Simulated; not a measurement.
A run for the program: R-PBE0/def2-TZVPPD on CHN (SMILES C#N). Files ending in .json are basis or fitting sets from the Basis Set Exchange.

Input:
```yaml
crystal:
  periodic: [false, false, false]
  atoms:
    - {symbol: C, position_ang: [0.17010812, 0.56811623, -0.69665969]}
    - {symbol: N, position_ang: [0.09934828, 0.34565917, 0.42524776]}
    - {symbol: H, position_ang: [0.23595863, 0.77510770, -1.74111715]}
basis:
  gaussian:
    orbitals: def2-TZVPPD.json
hamiltonian:
  xc: {name: PBE0}
scf: {lower_state_search: off}
```

Output:

```
WARN dft: RAYON_NUM_THREADS=1 ignored (pool sized by the plan → 1); use --threads N
Functional definition: PBE0
these checks for a lower state are left out or cut short: stability, starts, cluster_reference, orbital_swaps, neighbouring_geometries, increment
integrals: 0.01 GiB planned
412 factors; their error is unknown
mean field: 0.17 GiB planned
mean field evaluation 1: about -2536.8180 eV, gradient 4.0e1 eV
mean field evaluation 2: about -2531.2623 eV, gradient 6.3e1 eV
mean field evaluation 4: about -2540.0638 eV, gradient 1.6e0 eV
mean field evaluation 8: about -2540.0741 eV, gradient 1.7e-2 eV
mean field -2540.07405853 eV, -93.3459999268 hartree, gradient 1.1e-6 eV, S^2 0.000000; 0 other end points of the search recorded, 0 dependent functions left out
reference -2540.07407988 eV, -93.3460007116 hartree; 7, 7 occupied and 84, 84 virtual orbitals, 412 factors
Total energy: -2540.07407988 eV, -93.3460007116 hartree
Checks for a lower state left out: stability, starts, cluster_reference, orbital_swaps, neighbouring_geometries, increment
```

The run converged.

Cost: roughly 0.6 core-seconds.
